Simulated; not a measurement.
**1T (CdI2-type) PdTe₂**

Level of theory: PBE-D3(BJ) (PAW).

Cell: relaxed at this level.

- layer repeat distance = 5.045 Å

Spin–orbit coupling is not included.
